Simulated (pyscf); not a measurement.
Single points on ωB97X-D3(BJ)/def2-SVP structures (PySCF, gas phase).

Task: For `[BeH][CH2][CH3]` + `[CH2]=[CH2]` → `[CH3][CH2][Be][CH2][CH3]`, an addition across a multiple bond or ene-type step (singlet surface; Be–H broken, Be–C, C–H formed), PBE/def2-TZVP gives ΔE‡ = -4.9 kcal/mol and ΔE = -34.2 kcal/mol (zero: the separated reactants). In which direction and how far do r²SCAN/def2-TZVP, PBE0-D3(BJ)/def2-TZVP, ωB97M-D3(BJ)/def2-TZVP move these?

Result: r²SCAN: ΔE‡ = -4.5 kcal/mol, ΔE = -35.0 kcal/mol; PBE0-D3(BJ): ΔE‡ = -4.7 kcal/mol, ΔE = -37.6 kcal/mol; ωB97M-D3(BJ): ΔE‡ = 1.7 kcal/mol, ΔE = -33.6 kcal/mol. PBE's barrier lies close to those of r²SCAN and PBE0-D3(BJ) and well below that of ωB97M-D3(BJ). Its reaction energy lies among theirs. On the reactant side the descent ends in a complex, 5.8 kcal/mol under the separated species and 6.5 kcal/mol under the saddle at ωB97X-D3(BJ)/def2-TZVP. On the product side the descent ends in a point that may be a rotor saddle (no frequency run), 2.4 kcal/mol over the lowest minimum found and 33.8 kcal/mol under the saddle at ωB97X-D3(BJ)/def2-TZVP. At PBE, r²SCAN, PBE0-D3(BJ) the saddle lies under the separated reactants, which points to a path from their complex (located at ωB97X-D3(BJ) alone). At the saddle there is also a short Be–C contact that neither side keeps. HBe–CH₂–CH₃ lies 18.0 kcal/mol over its isomer H₃C–Be–CH₃ (electronic energy, ωB97M-D3(BJ)/def2-TZVP). This is the saddle that the search found; another between the same sides may lie lower.
